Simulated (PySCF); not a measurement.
# MgO (magnesium oxide) at 6 levels

We compute a comparison of 6 runs (B2PLYP/STO-3G, B3LYP/STO-3G, PBE0/STO-3G, UMP2/STO-3G, NEVPT2(2,2)/STO-3G, UCCSD(T)/STO-3G) of MgO (magnesium oxide). 

The calculation is run with PySCF 2.14.0.

11 further runs of the same task are left out: 1 that didn't finish, 10 set aside as unsound or not needed.

## (1) The structure to begin with

The species is MgO (2 atoms), meant as a singlet with charge 0. SMILES: `[O]=[Mg]`. The O1–Mg2 distance was set to 2.463 Å, away from the relaxed value.

Bond lengths: O1–Mg2 2.463 Å.

## (2) The energy at B2PLYP/STO-3G (run 1)

job.py

```python
from pyscf import gto, dft, mp

mol = gto.M(
    atom='''
O      0.000000     0.000000    -0.821030
Mg     0.000000     0.000000     1.641970
''',
    spin=0,
    max_memory=1860,
    verbose=3,
    basis='sto-3g',
)

mf = dft.RKS(mol)
mf.xc = '0.53*HF + 0.47*B88, 0.73*LYP'
mf.conv_tol = 1e-10
mf.grids.level = 5
mf.kernel()
if not mf.converged:
    mf = mf.newton().run(mf.mo_coeff, mf.mo_occ)

pt = mp.MP2(mf, frozen=2).run()
etot = mf.e_tot + 0.27 * pt.e_corr
print('PT2 part  %.8f' % (0.27 * pt.e_corr))
print('Final energy', etot)
```

Started as:

```bash
$ OMP_NUM_THREADS=1 python job.py
```

The program printed:

```text
SCF not converged.
SCF energy = -270.341424767247
converged SCF energy = -271.238078091337
E(RMP2) = -271.330736465734  E_corr = -0.0926583743978359
E(SCS-RMP2) = -271.341334879378  E_corr = -0.103256788041123
PT2 part  -0.02501776
Final energy -271.263095852424
```

Run time: 5.4 s. Hardware: 1 thread of Arm Neoverse V2, shared host; peak memory 0.19 GiB.

## (3) The energy at B3LYP/STO-3G (run 2)

input.py

```python
from pyscf import gto, dft

molecule = gto.M(
    atom=[
    ('O', (0.000000, 0.000000, -0.821030)),
    ('Mg', (0.000000, 0.000000, 1.641970)),
],
    basis='sto-3g',
    verbose=3,
    spin=0,
    max_memory=1860,
    charge=0,
)

calc0 = dft.RKS(molecule, xc='b3lyp')
calc0.grids.level = 5
calc0.conv_tol = 1e-10
calc0.kernel()
if not calc0.converged:
    calc0 = calc0.newton().run(calc0.mo_coeff, calc0.mo_occ)

etot = calc0.e_tot
print('Final energy', etot)
```

Started as:

```bash
$ OMP_NUM_THREADS=1 python input.py
```

The program printed:

```text
converged SCF energy = -271.471258333903
Final energy -271.4712583339032
```

Wall time 2.9 s (1 thread of Arm Neoverse V2, shared host); peak memory 0.16 GiB.

## (4) A single-point energy at PBE0/STO-3G (run 3)

job.py

```python
from pyscf import gto, dft

molecule = gto.M(
    atom='O 0.000000 0.000000 -0.821030; Mg 0.000000 0.000000 1.641970',
    charge=0,
    verbose=3,
    basis='sto-3g',
    max_memory=1860,
)

myscf = dft.RKS(molecule, xc='pbe0')
myscf.grids.level = 5
myscf.conv_tol = 1e-10
myscf.kernel()
if not myscf.converged:
    myscf = myscf.newton().run(myscf.mo_coeff, myscf.mo_occ)

e_final = myscf.e_tot
print('E = %.10f Eh' % e_final)
```

Started as:

```bash
$ OMP_NUM_THREADS=1 python job.py
```

The program printed:

```text
converged SCF energy = -271.286536502513
E = -271.2865365025 Eh
```

Run time: 1.4 s. Hardware: 1 thread of Arm Neoverse V2, shared host; peak memory 0.16 GiB.

Runs 4 to 5 aren't shown in full; the table further down has their settings and results.

## (5) A single-point energy at UCCSD(T)/STO-3G (run 6)

input.xyz

```xyz
2
MgO
O      0.000000     0.000000    -0.821030
Mg     0.000000     0.000000     1.641970
```

run.py

```python
from pyscf import gto, scf, cc

mol = gto.Mole()
mol.atom = 'input.xyz'
mol.verbose = 3
mol.basis = 'sto-3g'
mol.max_memory = 1860
mol.build()

mf = scf.UHF(mol)
mf.conv_tol = 1e-10
mf.kernel()
if not mf.converged:
    mf = mf.newton().run(mf.mo_coeff, mf.mo_occ)
for _ in range(3):
    mo, _, stable, _ = mf.stability(return_status=True)
    if stable:
        break
    mf.kernel(mf.make_rdm1(mo, mf.mo_occ))

mycc = cc.CCSD(mf, frozen=2)
mycc.kernel()
e_t = mycc.ccsd_t()
etot = mycc.e_tot + e_t
print('E(%s) = %.9f' % ('CCSD(T)', etot))
```

Started as:

```bash
$ OMP_NUM_THREADS=1 python run.py
```

The program printed:

```text
converged SCF energy = -270.706706905509  <S^2> = 1.7053026e-13  2S+1 = 1
<class 'pyscf.scf.uhf.UHF'> wavefunction has an internal instability
converged SCF energy = -270.772017724315  <S^2> = 0.98678381  2S+1 = 2.2242156
<class 'pyscf.scf.uhf.UHF'> wavefunction has an internal instability
converged SCF energy = -270.78202880101  <S^2> = 1.0740353  2S+1 = 2.3013346
<class 'pyscf.scf.uhf.UHF'> wavefunction is stable in the internal stability analysis
E(UCCSD) = -270.863370972475  E_corr = -0.08134217146473675
UCCSD(T) correction = -0.00465328401959158
E(CCSD(T)) = -270.868024256
```

Wall time 0.93 s (1 thread of Arm Neoverse V2, shared host); peak memory 0.12 GiB.

## (6) The series

| run | level | frozen core orbitals | integration grid | energy (Eh) | dipole moment (D) of the reference | HOMO energy (eV) | LUMO energy (eV) | wall time |
| --- | --- | --- | --- | --- | --- | --- | --- | --- |
| 1 | B2PLYP/STO-3G | 2 | 5 | -271.263096 | 4.20 | -1.67 | 4.69 | 5.4 s |
| 2 | B3LYP/STO-3G | – | 5 | -271.471258 | 4.79 | – | – | 2.9 s |
| 3 | PBE0/STO-3G | – | 5 | -271.286537 | 4.86 | 0.76 | 3.02 | 1.4 s |
| 4 | UMP2/STO-3G | 2 | – | -270.816773 | 2.32 | -1.91 | 8.49 | 0.7 s |
| 5 | NEVPT2(2,2)/STO-3G | – | – | -270.767485 | 3.11 | -2.38 | 7.84 | 0.74 s |
| 6 | UCCSD(T)/STO-3G | 2 | – | -270.868024 | 2.32 | -1.91 | 8.49 | 0.93 s |

## (7) What came out

| quantity | value |
| --- | --- |
| run 6: total energy | -270.86802 Eh |
| run 6: dipole moment (Hartree–Fock density) | 2.32 D |
| run 6: HOMO energy (Hartree–Fock orbitals) | -1.91 eV |
| run 6: LUMO energy (Hartree–Fock orbitals) | 8.49 eV |
| run 6: HOMO–LUMO gap (Hartree–Fock orbitals) | 10.40 eV |
| run 6: correlation energy (2 core orbitals frozen) | -86.0 mEh |
| run 6: (T) correction | -4.65 mEh |
| run 6: ⟨S²⟩ of the reference determinant | 1.074 |
| run 6: T1 diagnostic | 0.026 |

**Reading.** Over runs 1, 2, 3 the dipole moment (its size) runs from 4.20 D (B2PLYP/STO-3G) to 4.86 D (PBE0/STO-3G). A double hybrid's value is that of its SCF part. Totals of different functionals can't be ranked against each other. In runs 1, 2, 3, 4, 5, 6 the basis is minimal, so the values are rough. Spin contamination of the reference: run 4 ⟨S²⟩ = 1.07, run 6 ⟨S²⟩ = 1.07. Where it is this large, the reference is a mixture of spin states, and values that rest on it are in doubt. All runs together took 12 s, the longest 5.4 s.
